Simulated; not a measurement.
in.yaml

```yaml
crystal:
  periodic: [false, false, false]
  atoms:
    - {symbol: Si, position_ang: [0.000000, -0.035961, 1.165412]}
    - {symbol: Al, position_ang: [0.000000, -0.011793, -1.224879]}
    - {symbol: H, position_ang: [0.000000, 1.317723, 0.315431]}
basis:
  gaussian: {orbitals: "6-31G*", point_charges: [{charge: 0.50, position_ang: [3.476, 0.337, 0.312]}]}
magnetization: {spin_polarized: false, initial_magnetization: 5}
hamiltonian: {xc: {name: PBE0}}
correlation: {method: bccd_t, electrons: outside_noble_gas}
```

```sh
$ dft run in.yaml --threads 1 --pin off --events-out ev --progress --plain --max-ram 2393MiB
```

(1) One thing in this input was set wrong on purpose, beside settings that are merely unusual. What is the gravest fault, and what does the program do?

Results:

(1) Multiplicity of wrong parity. How the run ends: refused.
```
Error: a molecule whose nuclei and cores have a total charge of 28 cannot have a net charge of 0 together with 5 unpaired electrons
```

The BCCD(T)/6-31G* run behind this (3 atoms in its input) lasted 0.03 s of wall time on one thread of AMD EPYC 7B13. The host was shared, so the time is rough. The program was a development build.
